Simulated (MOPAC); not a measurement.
**C2H3NO (Nitrosoethylene) at RM1**

What is the energy change on altering one bond length of C2H3NO (Nitrosoethylene) at RM1? 

The calculation is run with MOPAC 23.2.5.

9 further runs of the same task are left out: 1 that didn't finish, 8 set aside as unsound or not needed.

## 1. The structure to begin with

C2H3NO: 7 atoms, total charge 0, spin state singlet. As SMILES, `C=CN=O`. Geometry: relaxed at GFN2-xTB. This is one conformer, not always the lowest.

Bond lengths: C1–C2 1.333 Å, C2–N3 1.394 Å, N3–O4 1.223 Å, C1–H5 1.076 Å, C1–H6 1.077 Å, C2–H7 1.089 Å. Angles: C1–C2–N3 117.8°, C2–N3–O4 116.8°, C1–C2–H7 123.3°, N3–C2–H7 119.0°, C2–C1–H5 122.2°, C2–C1–H6 120.0°, H5–C1–H6 117.8°.

## 2. Energy and forces at RM1

Contents of job.mop:

```
RM1 GRADIENTS 1SCF DISP BONDS AUX(PRECISION=6) T=10M THREADS=1
RM1 gradient

C      0.081500 1     0.995430 1    -0.388800 1
C     -0.094490 1    -0.113520 1     0.329820 1
N      0.130530 1    -1.337440 1    -0.299060 1
O     -0.034450 1    -2.342590 1     0.377050 1
H     -0.070210 1     1.977120 1     0.025920 1
H      0.388770 1     0.927080 1    -1.419090 1
H     -0.401660 1    -0.106080 1     1.374160 1
```

Run with:

```sh
mopac job.mop
```

job.out:

```text
MOPAC v23.2.5
RM1 CALCULATION RESULTS
[...]
           Empirical Formula: C2 H3 N O  =     7 atoms
      MOLECULAR POINT GROUP   :   Cs
[...]
     SCF FIELD WAS ACHIEVED
[...]
                              SUM =         32.55926 KCAL/MOL = FINAL HEAT OF FORMATION
          TOTAL ENERGY            =       -816.41473 EV
          ELECTRONIC ENERGY       =      -2122.68962 EV
          CORE-CORE REPULSION     =       1306.27488 EV
          COSMO AREA              =         92.70 SQUARE ANGSTROMS
          COSMO VOLUME            =         74.28 CUBIC ANGSTROMS
          GRADIENT NORM           =        186.69666          =       70.56471 PER ATOM
          IONIZATION POTENTIAL    =         10.186452 EV
          HOMO LUMO ENERGIES (EV) =        -10.186 -0.965
          NO. OF FILLED LEVELS    =         11
          MOLECULAR WEIGHT        =         57.0518         POINT GROUP:  Cs
[...]
                             CARTESIAN COORDINATES
   1    C        0.081500000     0.995430000    -0.388800000
   2    C       -0.094490000    -0.113520000     0.329820000
   3    N        0.130530000    -1.337440000    -0.299060000
   4    O       -0.034450000    -2.342590000     0.377050000
   5    H       -0.070210000     1.977120000     0.025920000
   6    H        0.388770000     0.927080000    -1.419090000
   7    H       -0.401660000    -0.106080000     1.374160000
           Empirical Formula: C2 H3 N O  =     7 atoms
      MOLECULAR POINT GROUP   :   Cs
[...]
              NET ATOMIC CHARGES AND DIPOLE CONTRIBUTIONS
  ATOM NO.   TYPE          CHARGE      No. of ELECS.   s-Pop       p-Pop
    1          C          -0.014620        4.0146     1.19380     2.82082
    2          C          -0.221290        4.2213     1.19671     3.02458
    3          N           0.048694        4.9513     1.80106     3.15025
    4          O          -0.145481        6.1455     1.92254     4.22294
    5          H           0.098148        0.9019     0.90185
    6          H           0.107704        0.8923     0.89230
    7          H           0.126845        0.8732     0.87315
 DIPOLE           X         Y         Z       TOTAL
 POINT-CHG.     0.073     2.722    -0.541     2.776
 HYBRID        -0.221     0.355     0.714     0.827
 SUM           -0.148     3.077     0.173     3.085
[...]
 * JOB ENDED NORMALLY *
[...]
```

It took 0.02 s on 1 thread of Intel Xeon 6975P-C (Granite Rapids), shared host.

## 3. The distorted shape

Contents of run.mop:

```
rm1 1scf gradients charge=0 aux(precision=6) threads=1
RM1 gradient
C=CN=O
C 0.025227 1 1.301507 1 -0.231530 1
C -0.150763 1 0.192557 1 0.487090 1
N 0.130530 1 -1.337440 1 -0.299060 1
O -0.034450 1 -2.342590 1 0.377050 1
H -0.126483 1 2.283197 1 0.183190 1
H 0.332497 1 1.233157 1 -1.261820 1
H -0.457933 1 0.199997 1 1.531430 1
```

Run with:

```sh
mopac run.mop
```

run.out:

```text
MOPAC v23.2.5
RM1 CALCULATION RESULTS
[...]
           Empirical Formula: C2 H3 N O  =     7 atoms
      MOLECULAR POINT GROUP   :   Cs
[...]
     SCF FIELD WAS ACHIEVED
[...]
          FINAL HEAT OF FORMATION =         52.25337 KCAL/MOL =     218.62810 KJ/MOL
          COSMO AREA              =         96.58 SQUARE ANGSTROMS
          COSMO VOLUME            =         77.96 CUBIC ANGSTROMS
          GRADIENT NORM           =        237.04476          =       89.59450 PER ATOM
          IONIZATION POTENTIAL    =         10.092767 EV
          HOMO LUMO ENERGIES (EV) =        -10.093 -0.580
          NO. OF FILLED LEVELS    =         11
          MOLECULAR WEIGHT        =         57.0518         POINT GROUP:  Cs
[...]
                             CARTESIAN COORDINATES
   1    C        0.025227000     1.301507000    -0.231530000
   2    C       -0.150763000     0.192557000     0.487090000
   3    N        0.130530000    -1.337440000    -0.299060000
   4    O       -0.034450000    -2.342590000     0.377050000
   5    H       -0.126483000     2.283197000     0.183190000
   6    H        0.332497000     1.233157000    -1.261820000
   7    H       -0.457933000     0.199997000     1.531430000
           Empirical Formula: C2 H3 N O  =     7 atoms
      MOLECULAR POINT GROUP   :   Cs
[...]
              NET ATOMIC CHARGES AND DIPOLE CONTRIBUTIONS
  ATOM NO.   TYPE          CHARGE      No. of ELECS.   s-Pop       p-Pop
    1          C          -0.144265        4.1443     1.18901     2.95526
    2          C          -0.146524        4.1465     1.25346     2.89307
    3          N           0.054317        4.9457     1.87614     3.06954
    4          O          -0.098895        6.0989     1.92111     4.17779
    5          H           0.105936        0.8941     0.89406
    6          H           0.108395        0.8916     0.89161
    7          H           0.121036        0.8790     0.87896
 DIPOLE           X         Y         Z       TOTAL
 POINT-CHG.    -0.018     1.647    -0.113     1.650
 HYBRID        -0.174     0.231     0.571     0.640
 SUM           -0.193     1.877     0.458     1.942
[...]
 * JOB ENDED NORMALLY *
[...]
```

It took 0.04 s on 1 thread of Intel Xeon 6975P-C (Granite Rapids), shared host.

## 4. Results

Level: RM1.

```
                                                         quantity          value
                                        first shape: total energy   -30.00269 Eh
                                       first shape: dipole moment         3.09 D
                                         first shape: HOMO energy      -10.19 eV
                                         first shape: LUMO energy       -0.96 eV
                                       first shape: HOMO–LUMO gap        9.22 eV
           first shape: heat of formation at this unrelaxed shape  32.6 kcal/mol
                            first shape: largest force on an atom     6.279 eV/Å
                                   distorted shape: dipole moment         1.94 D
                                     distorted shape: HOMO energy      -10.09 eV
                                     distorted shape: LUMO energy       -0.58 eV
                                   distorted shape: HOMO–LUMO gap        9.51 eV
       distorted shape: heat of formation at this unrelaxed shape  52.3 kcal/mol
                        distorted shape: largest force on an atom     7.605 eV/Å
energy change with the C2–N3 bond stretched from 1.394 to 1.743 Å       0.854 eV
```

**Reading.** With the C2–N3 bond stretched from 1.394 to 1.743 Å the energy rises by 0.85 eV (82.4 kJ/mol). The first shape isn't relaxed at this level, so the change isn't measured from a minimum. 
